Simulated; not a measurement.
System: CH4Al, net charge 0, doublet state. SMILES: [CH3][AlH]
Coordinates optimised at B3LYP-D3(BJ)/def2-TZVP:
```
C
H 1 1.0899
H 1 1.0956 2 108.34
H 1 1.0956 2 108.34 3 115.78
Al 1 1.9732 2 114.42 3 -122.11
H 5 1.6066 1 117.21 2 180.00
```
Charge 0, spin multiplicity 2.

Wanted: enthalpy of formation at 298 K, in kcal/mol. Set-up: dispersion terms only where a functional's name holds one; spin-orbit terms left out; non-relativistic; UHF or UKS for open shells. First-principles rows: single points at B3LYP-D3(BJ) geometries, with unscaled harmonic terms from B3LYP/6-31G* at its own minima, enthalpies of formation by atomisation with measured atoms. The spin state of an ion or metal species was assumed, not searched.

| species | coefficient | E at HF/3-21G, Eh | E at wB97M-V/def2-TZVPD, Eh | H(298 K) - E, kcal/mol |
|---|---|---|---|---|
| [CH3][AlH] (CH4Al) | +1 | -280.52595 | -282.85399 | 28.65 |
| Al atom | -1 | -240.55105 | -242.34758 | - |
| C atom | -1 | -37.48107 | -37.84643 | - |
| H atom | -4 | -0.49620 | -0.49411 | - |

The atoms take no thermal term, since their enthalpies of formation at 0 K are used: the result is the sum of coefficient times E, plus the molecule's thermal term, plus number times (enthalpy of formation minus H(298) - H(0)) over the atoms. Measured values of the atoms (G2/97 table in ASE), kcal/mol:

```
atom  number  enthalpy of formation of the gas at 0 K  H(298) - H(0) of the element's standard state
----  ------  ---------------------------------------  ---------------------------------------------
Al         1                                    78.23                                           1.08
C          1                                   169.98                                           0.25
H          4                                    51.63                                           1.01
```

 1 Eh = 627.5095 kcal/mol.

Task: Work the quantity out at each level.

Result: 
- HF/3-21G: the sum of coefficient times E is -0.50903 Eh, or -319.42 kcal/mol; the thermal terms add 28.65; the atoms' measured terms add 449.36. Result: 158.6 kcal/mol.
- wB97M-V/def2-TZVPD: the sum of coefficient times E is -0.68354 Eh, or -428.93 kcal/mol; the thermal terms add 28.65; the atoms' measured terms add 449.36. Result: 49.1 kcal/mol.
